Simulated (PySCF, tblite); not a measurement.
# boron trihydride (BH3): isotopologues and vibrational averages

How do isotopes change the rotational constants and shieldings of boron trihydride (BH3) (`B`)?

Computed with tblite 0.8.0 (tight binding) and PySCF 2.14.0 (DFT, with response routines of our own); each step states its level. Atoms count from 0 throughout.

## Step 1: The molecule as given

4 atoms, charge 0, multiplicity 1; geometry from: force field or distance geometry start.

Bonds of the start (Å): B0–H1 1.22, B0–H2 1.17, B0–H3 1.14.

## Step 2: GFN2-xTB relaxation, lowest of a short conformer search

The job: settings as JSON, then the geometry in Å.

```
{"job": {"xc": "GFN2-xTB", "basis": "xTB", "kind": "relax"}, "charge": 0, "multiplicity": 1}
B      0.046000    -0.018800     0.070900
H     -0.892600    -0.779400    -0.072500
H     -0.256000     1.112300    -0.020000
H      1.143600    -0.295000    -0.069800
```

Command:

```sh
$ OMP_NUM_THREADS=1 python ens_run.py task.json out
```

The driver reads the study from task.json and runs its stages one after another.

The log of the run:

```text
step      E/eV     max force
  0     -74.45066    1.875
  1     -74.50303    0.836
  2     -74.52671    0.702
  3     -74.54506    0.654
  4     -74.56005    0.259
  5     -74.56189    0.105
  6     -74.56227    0.054
  7     -74.56246    0.047
  8     -74.56253    0.037
  9     -74.56259    0.030
 10     -74.56263    0.024
 11     -74.56264    0.010
 12     -74.56265    0.002
```

Relaxing gained 0.112 eV and moved the atoms by 0.07 Å on average (rms).

## Step 3: Tight optimisation and Hessian

The job: settings as JSON, then the geometry in Å.

```
{"job": {"xc": "B3LYP", "basis": "pcJ-1", "j": true, "grid": 2, "temperatures": [100, 350], "kind": "geom"}, "charge": 0, "multiplicity": 1}
B      0.010182     0.004790    -0.022847
H     -0.838051    -0.792759    -0.039238
H     -0.256354     1.137794     0.012078
H      1.125160    -0.330734    -0.041409
```

The log of the run:

```text
step   0  E = -724.2477415 eV  max force = 0.61191
step   1  E = -724.2702728 eV  max force = 0.00833
step   2  E = -724.2702773 eV  max force = 0.00047
step   3  E = -724.2702773 eV  max force = 0.00047
step   4  E = -724.2702774 eV  max force = 0.00004
harmonic wavenumbers (cm-1): 1161.0 1204.9 1205.0 2563.1 2690.6 2690.7
```

It took 16 s on 1 thread of Intel Xeon Platinum 8375C at 2.90GHz, shared host; peak memory 0.29 GiB.

## Step 4: Displacements along the modes, parent

The job: settings as JSON, then the geometry in Å.

```
{"job": {"xc": "B3LYP", "basis": "pcJ-1", "j": true, "grid": 2, "temperatures": [100, 350], "kind": "vib", "mass_numbers": [11, 1, 1, 1]}, "charge": 0, "multiplicity": 1}
B      0.010236     0.004772    -0.022853
H     -0.855850    -0.809424    -0.039578
H     -0.261942     1.161465     0.012810
H      1.148493    -0.337722    -0.041795
```

The log of the run:

```text
mode    cm-1    km/mol   phi_rrr   E(+)/cm-1  E(-)/cm-1
  1   1160.98    98.78      -0.0     209.39     209.39
  2   1204.95    15.45     -40.7     215.75     218.69
  3   1205.04    15.45      95.7     220.66     213.76
  4   2563.15     0.00    -813.5     433.29     491.80
  5   2690.62   124.56     564.1     506.90     466.41
  6   2690.69   124.56    -388.3     472.71     500.59
```

Run time: 14 s. Hardware: 1 thread of Intel Xeon Platinum 8375C at 2.90GHz, shared host; peak memory 0.3 GiB.

## Step 5: Displacements along the modes, 2H at atom 1

The job: settings as JSON, then the geometry in Å.

```
{"job": {"xc": "B3LYP", "basis": "pcJ-1", "j": true, "grid": 2, "temperatures": [100, 350], "kind": "vib", "mass_numbers": [11, 2, 1, 1]}, "charge": 0, "multiplicity": 1}
B      0.010236     0.004772    -0.022853
H     -0.855850    -0.809424    -0.039578
H     -0.261942     1.161465     0.012810
H      1.148493    -0.337722    -0.041795
```

The log of the run:

```text
mode    cm-1    km/mol   phi_rrr   E(+)/cm-1  E(-)/cm-1
  1   1010.24    10.85       0.3     182.02     182.04
  2   1082.50    85.90      -0.0     195.36     195.36
  3   1200.58    13.77     102.5     220.10     212.70
  4   1939.57    40.19     962.8     386.00     316.85
  5   2613.50    52.09    1028.8     509.35     435.39
  6   2690.55   125.12       0.7     486.65     486.60
```

It took 14 s on 1 thread of Intel Xeon Platinum 8375C at 2.90GHz, shared host; peak memory 0.3 GiB.

## Step 6: Displacements along the modes, 10B at atom 0

The job: settings as JSON, then the geometry in Å.

```
{"job": {"xc": "B3LYP", "basis": "pcJ-1", "j": true, "grid": 2, "temperatures": [100, 350], "kind": "vib", "mass_numbers": [10, 1, 1, 1]}, "charge": 0, "multiplicity": 1}
B      0.010236     0.004772    -0.022853
H     -0.855850    -0.809424    -0.039578
H     -0.261942     1.161465     0.012810
H      1.148493    -0.337722    -0.041795
```

The log of the run:

```text
mode    cm-1    km/mol   phi_rrr   E(+)/cm-1  E(-)/cm-1
  1   1173.36   100.89      -0.0     211.63     211.63
  2   1210.77    15.37     -39.9     216.83     219.71
  3   1210.86    15.36      95.0     221.69     214.83
  4   2563.15     0.00     813.5     491.80     433.29
  5   2706.24   127.20    -560.3     469.38     509.60
  6   2706.31   127.20    -408.1     474.84     504.14
```

Run time: 15 s. Hardware: 1 thread of Intel Xeon Platinum 8375C at 2.90GHz, shared host; peak memory 0.3 GiB.

## Step 7: Displacements along the modes, 2H at atom 1, 2H at atom 2

The job: settings as JSON, then the geometry in Å.

```
{"job": {"xc": "B3LYP", "basis": "pcJ-1", "j": true, "grid": 2, "temperatures": [100, 350], "kind": "vib", "mass_numbers": [11, 2, 2, 1]}, "charge": 0, "multiplicity": 1}
B      0.010236     0.004772    -0.022853
H     -0.855850    -0.809424    -0.039578
H     -0.261942     1.161465     0.012810
H      1.148493    -0.337722    -0.041795
```

The log of the run:

```text
mode    cm-1    km/mol   phi_rrr   E(+)/cm-1  E(-)/cm-1
  1    893.83     8.05     -56.5     159.04     163.12
  2    997.85    73.03       0.1     180.14     180.14
  3   1105.01    11.21      -0.6     199.52     199.55
  4   1873.85    16.67    -622.1     315.89     360.63
  5   2013.47    75.84      -0.6     363.68     363.73
  6   2654.82    92.13   -1562.2     426.21     538.31
```

Run time: 15 s. Hardware: 1 thread of Intel Xeon Platinum 8375C at 2.90GHz, shared host; peak memory 0.3 GiB.

## Step 8: Displacements along the modes, 10B at atom 0, 2H at atom 1

The job: settings as JSON, then the geometry in Å.

```
{"job": {"xc": "B3LYP", "basis": "pcJ-1", "j": true, "grid": 2, "temperatures": [100, 350], "kind": "vib", "mass_numbers": [10, 2, 1, 1]}, "charge": 0, "multiplicity": 1}
B      0.010236     0.004772    -0.022853
H     -0.855850    -0.809424    -0.039578
H     -0.261942     1.161465     0.012810
H      1.148493    -0.337722    -0.041795
```

The log of the run:

```text
mode    cm-1    km/mol   phi_rrr   E(+)/cm-1  E(-)/cm-1
  1   1017.08    10.84       0.3     183.26     183.27
  2   1095.77    88.01      -0.0     197.75     197.75
  3   1205.26    13.49     101.4     220.90     213.58
  4   1952.22    40.51     966.5     388.42     319.01
  5   2620.73    54.60    1026.3     510.56     436.78
  6   2706.21   127.68       0.6     489.50     489.45
```

Wall time 15 s (1 thread of Intel Xeon Platinum 8375C at 2.90GHz, shared host); peak memory 0.3 GiB.

## Step 9: Displacements along the modes, 2H at atom 1, 2H at atom 2, 2H at atom 3

The job: settings as JSON, then the geometry in Å.

```
{"job": {"xc": "B3LYP", "basis": "pcJ-1", "j": true, "grid": 2, "temperatures": [100, 350], "kind": "vib", "mass_numbers": [11, 2, 2, 2]}, "charge": 0, "multiplicity": 1}
B      0.010236     0.004772    -0.022853
H     -0.855850    -0.809424    -0.039578
H     -0.261942     1.161465     0.012810
H      1.148493    -0.337722    -0.041795
```

The log of the run:

```text
mode    cm-1    km/mol   phi_rrr   E(+)/cm-1  E(-)/cm-1
  1    888.17     7.31     -19.5     159.35     160.76
  2    888.24     7.31      52.9     161.96     158.15
  3    905.29    60.15       0.0     163.21     163.21
  4   1813.11     0.00    -483.6     309.54     344.34
  5   2013.45    75.65    -300.5     352.91     374.49
  6   2013.50    75.64    -342.5     351.40     376.01
```

Wall time 14 s (1 thread of Intel Xeon Platinum 8375C at 2.90GHz, shared host); peak memory 0.3 GiB.

## Step 10: Vibrational averages by isotopologue

The job: settings as JSON, then the geometry in Å.

```
{"job": {"xc": "B3LYP", "basis": "pcJ-1", "j": true, "grid": 2, "temperatures": [100, 350], "kind": "iso"}, "charge": 0, "multiplicity": 1}
B      0.010236     0.004772    -0.022853
H     -0.855850    -0.809424    -0.039578
H     -0.261942     1.161465     0.012810
H      1.148493    -0.337722    -0.041795
```

The log of the run:

```text
parent
  Be/MHz 236543.143 236541.114 118271.064
  B0/MHz 235634.372 235627.243 116016.632
  ZPE/cm-1 5757.7
  <sigma>(0 K)/ppm -0.995 23.007 23.008 23.008
2H at atom 1
  Be/MHz 236542.737 145913.779 90245.147
  B0/MHz 235852.882 145330.464 88746.788
  ZPE/cm-1 5268.5
  <sigma>(0 K)/ppm -0.712 23.067 23.038 23.038
10B at atom 0
  Be/MHz 236543.143 236541.114 118271.064
  B0/MHz 235621.877 235614.005 116009.299
  ZPE/cm-1 5785.3
  <sigma>(0 K)/ppm -1.018 23.004 23.005 23.005
2H at atom 1, 2H at atom 2
  Be/MHz 183212.57 118362.182 71907.344
  B0/MHz 182854.478 117868.768 70826.126
  ZPE/cm-1 4769.4
  <sigma>(0 K)/ppm -0.420 23.100 23.100 23.070
10B at atom 0, 2H at atom 1
  Be/MHz 236542.737 146198.778 90354.084
  B0/MHz 235834.428 145604.689 88846.413
  ZPE/cm-1 5298.6
  <sigma>(0 K)/ppm -0.737 23.064 23.035 23.035
2H at atom 1, 2H at atom 2, 2H at atom 3
  Be/MHz 118362.49 118361.474 59180.991
  B0/MHz 117999.931 117996.507 58359.711
  ZPE/cm-1 4260.9
  <sigma>(0 K)/ppm -0.115 23.134 23.134 23.134
```

Rotational constants (MHz) at equilibrium and in the ground state:

| isotopologue | Be | B0 | zero-point change (cm⁻¹) |
| --- | --- | --- | --- |
| parent | 236543.1, 236541.1, 118271.1 | 235634.4, 235627.2, 116016.6 | 0.0 |
| 2H at atom 1 | 236542.7, 145913.8, 90245.1 | 235852.9, 145330.5, 88746.8 | -489.2 |
| 10B at atom 0 | 236543.1, 236541.1, 118271.1 | 235621.9, 235614.0, 116009.3 | 27.6 |
| 2H at atom 1, 2H at atom 2 | 183212.6, 118362.2, 71907.3 | 182854.5, 117868.8, 70826.1 | -988.3 |
| 10B at atom 0, 2H at atom 1 | 236542.7, 146198.8, 90354.1 | 235834.4, 145604.7, 88846.4 | -459.1 |
| 2H at atom 1, 2H at atom 2, 2H at atom 3 | 118362.5, 118361.5, 59181.0 | 117999.9, 117996.5, 58359.7 | -1496.8 |

Shieldings of the first species (ppm): at equilibrium, the vibrational parts at 0 K, and the averages:

| atom | equilibrium | anharmonic | harmonic | 0 K | 100 K | 350 K |
| --- | --- | --- | --- | --- | --- | --- |
| B0 | 2.54 | -0.35 | -3.18 | -0.99 | -1.00 | -1.05 |
| H1 | 23.51 | -0.11 | -0.39 | 23.01 | 23.00 | 22.99 |
| H2 | 23.51 | -0.11 | -0.39 | 23.01 | 23.01 | 22.99 |
| H3 | 23.51 | -0.11 | -0.39 | 23.01 | 23.01 | 22.99 |

Isotope effects on the shieldings at 0 K (ppb; positive means more shielded):

| atom | 2H at atom 1 | 10B at atom 0 | 2H at atom 1, 2H at atom 2 | 10B at atom 0, 2H at atom 1 | 2H at atom 1, 2H at atom 2, 2H at atom 3 |
| --- | --- | --- | --- | --- | --- |
| B0 | 282 | -23 | 574 | 258 | 880 |
| H1 | 60 | -3 | 93 | 56 | 126 |
| H2 | 31 | -3 | 93 | 27 | 126 |
| H3 | 31 | -3 | 62 | 28 | 126 |

## Step 11: Displacements along the modes

The job: settings as JSON, then the geometry in Å.

```
{"job": {"xc": "B3LYP", "basis": "pcJ-1", "j": true, "grid": 2, "temperatures": [100, 350], "delta": 2.0, "kind": "vib", "mass_numbers": [11, 1, 1, 1]}, "charge": 0, "multiplicity": 1}
B      0.010236     0.004772    -0.022853
H     -0.855850    -0.809424    -0.039578
H     -0.261942     1.161465     0.012810
H      1.148493    -0.337722    -0.041795
```

The log of the run:

```text
mode    cm-1    km/mol   phi_rrr   E(+)/cm-1  E(-)/cm-1
  1   1160.98    92.21       0.0    2368.04    2368.03
  2   1204.95    12.59     -37.8    2389.20    2493.21
  3   1205.04    12.59      89.0    2564.78    2319.65
  4   2563.15     0.00    -835.6    4180.88    6382.79
  5   2690.62   121.45     609.6    6469.95    4898.55
  6   2690.69   121.46    -419.5    5143.03    6224.48
```

It took 15 s on 1 thread of Intel Xeon Platinum 8375C at 2.90GHz, shared host; peak memory 0.3 GiB.

This input is unsound on purpose: displacement step far too large, higher-order terms enter.

## Step 12: Displacements along the modes

The job: settings as JSON, then the geometry in Å.

```
{"job": {"xc": "B3LYP", "basis": "pcJ-1", "j": true, "grid": 2, "temperatures": [100, 350], "delta": 2.0, "kind": "vib", "mass_numbers": [11, 2, 1, 1]}, "charge": 0, "multiplicity": 1}
B      0.010236     0.004772    -0.022853
H     -0.855850    -0.809424    -0.039578
H     -0.261942     1.161465     0.012810
H      1.148493    -0.337722    -0.041795
```

The log of the run:

```text
mode    cm-1    km/mol   phi_rrr   E(+)/cm-1  E(-)/cm-1
  1   1010.24     9.48       0.0    2039.39    2039.25
  2   1082.50    80.47       0.0    2221.77    2221.76
  3   1200.58    11.13      95.3    2563.42    2301.18
  4   1939.57    39.34    1028.7    5509.62    2845.09
  5   2613.50    50.94    1073.6    6885.23    4075.82
  6   2690.55   122.03       0.7    5683.93    5682.03
```

It took 14 s on 1 thread of Intel Xeon Platinum 8375C at 2.90GHz, shared host; peak memory 0.3 GiB.

This input is unsound on purpose: displacement step far too large, higher-order terms enter.

## Step 13: Vibrational averages by isotopologue, second settings

The job: settings as JSON, then the geometry in Å.

```
{"job": {"xc": "B3LYP", "basis": "pcJ-1", "j": true, "grid": 2, "temperatures": [100, 350], "delta": 2.0, "kind": "iso"}, "charge": 0, "multiplicity": 1}
B      0.010236     0.004772    -0.022853
H     -0.855850    -0.809424    -0.039578
H     -0.261942     1.161465     0.012810
H      1.148493    -0.337722    -0.041795
```

The log of the run:

```text
parent
  Be/MHz 236543.143 236541.114 118271.064
  B0/MHz 235278.615 235148.485 115808.003
  ZPE/cm-1 5757.7
  <sigma>(0 K)/ppm -1.094 23.000 23.003 23.002
2H at atom 1
  Be/MHz 236542.737 145913.779 90245.147
  B0/MHz 235394.464 145083.868 88585.735
  ZPE/cm-1 5268.5
  <sigma>(0 K)/ppm -0.794 23.060 23.033 23.033
```

It took 31 s on 1 thread of Intel Xeon Platinum 8375C at 2.90GHz, shared host; peak memory 0.3 GiB. This counts the runs that the step sums up.

These settings are unsound on purpose: displacement step far too large, higher-order terms enter. The values are not to be used.

Rotational constants (MHz) at equilibrium and in the ground state:

| isotopologue | Be | B0 | zero-point change (cm⁻¹) |
| --- | --- | --- | --- |
| parent | 236543.1, 236541.1, 118271.1 | 235278.6, 235148.5, 115808.0 | 0.0 |
| 2H at atom 1 | 236542.7, 145913.8, 90245.1 | 235394.5, 145083.9, 88585.7 | -489.2 |

Shieldings of the first species (ppm): at equilibrium, the vibrational parts at 0 K, and the averages:

| atom | equilibrium | anharmonic | harmonic | 0 K | 100 K | 350 K |
| --- | --- | --- | --- | --- | --- | --- |
| B0 | 2.54 | -0.36 | -3.27 | -1.09 | -1.10 | -1.15 |
| H1 | 23.51 | -0.12 | -0.39 | 23.00 | 23.00 | 22.99 |
| H2 | 23.51 | -0.11 | -0.39 | 23.00 | 23.00 | 22.99 |
| H3 | 23.51 | -0.11 | -0.39 | 23.00 | 23.00 | 22.99 |

Isotope effects on the shieldings at 0 K (ppb; positive means more shielded):

| atom | 2H at atom 1 |
| --- | --- |
| B0 | 300 |
| H1 | 60 |
| H2 | 29 |
| H3 | 30 |

## Step 14: Results

| quantity | value |
| --- | --- |
| point group | D3h |
| B0 of the first species | 235634.4, 235627.2, 116016.6 MHz |
| zero-point energy | 5758 cm⁻¹ |
| zero-point change of σ(B0) | -3.53 ppm |

In words: Zero-point motion changes the shielding of B0 most, by -3.53 ppm. The largest secondary isotope effect is 880 ppb on B0, 1 bond from the change (2H at atom 1, 2H at atom 2, 2H at atom 3).
